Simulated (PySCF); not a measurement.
Isomers of [C4H7O]- (charge -1), one GFN2-xTB conformer each. Single-point energies are computed at PBE0/pcSseg-1 (PySCF, gas phase, no added dispersion term), electronic only.

| SMILES | GFN2-xTB relative energy (kJ/mol) |
| --- | --- |
| C=CCC[O-] | 96.1 |
| C/C=C(/C)[O-] | 0.0 |

Conformers: `[CH2:1]=[CH:2][CH2:3][CH2:4][O-:5]` (charge -1) with C1–C2–C3–C4 -97°, C2–C3–C4–O5 180°.

**Question.** What does PBE0/pcSseg-1 give for the same structures?

**Answer.** 
```tsv
SMILES	PBE0/pcSseg-1 E (Eh)	PBE0/pcSseg-1 (kJ/mol)	GFN2-xTB (kJ/mol)	point group
C/C=C(/C)[O-]	-231.56264	0.0	0.0	Cs
C=CCC[O-]	-231.51017	137.8	96.1	C1
```

Both levels put the same isomer lowest.

---

Isomers of CH2Si (singlet state), one GFN2-xTB conformer each. Single-point energies are computed at PBE0/pcSseg-1 (PySCF, gas phase, no added dispersion term), electronic only.

Task: Rank them by PBE0/pcSseg-1 energy, lowest first (kJ/mol).
A. methylidenesilylene, `C=[Si]` [singlet]
B. `C#[SiH]`

Result: A (0.0), B (236.9).

GFN2-xTB itself gives, in the same order: 0.0, 85.8. Both levels put the same isomer lowest.

Task: Which frontier levels, dipoles and rotational constants go with these structures?

Result: 
| SMILES | HOMO (eV, PBE0/pcSseg-1) | LUMO (eV) | dipole (D) | A, B, C (MHz) |
| --- | --- | --- | --- | --- |
| C=[Si] | -6.46 | -2.71 | 0.12 | 305901, 15629, 14870 |
| C#[SiH] | -6.64 | -2.13 | 2.83 | 628141, 16252, 15842 |

Timing: 4 timed runs behind this (PBE0/pcSseg-1 NMR shielding; inputs of 4 to 12 atoms) took 1.9 to 14 s of wall time each, on one thread of Arm Neoverse V1 (where recorded). Some hosts were shared with other jobs, which can slow a run.
